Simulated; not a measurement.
2H MoSe₂: cohesive energy by level of theory

No measured value is used here.

```tsv
level (code)	value (eV/atom)	cell (Å³/atom)
LDA	(withheld)	19.40
PBE	4.54	23.93
PBEsol	5.10	20.24
HSE06	4.11	22.69
PBE0	4.10	22.69
```

### Question
Fill in the missing entries.

### Answer

- LDA, value (eV/atom): 5.78

LDA, PBE, PBEsol, HSE06, PBE0: the cell comes from a level without a dispersion term, which matters for the spacing of layers, chains or molecules. HSE06, PBE0: the free atom's electronic state is in doubt. Each level is taken at its own relaxed cell. Cutoffs and k meshes differ between the levels. The program's density-functional and Hartree–Fock values are scalar-relativistic unless marked +SOC, with PAW data made under PBE.
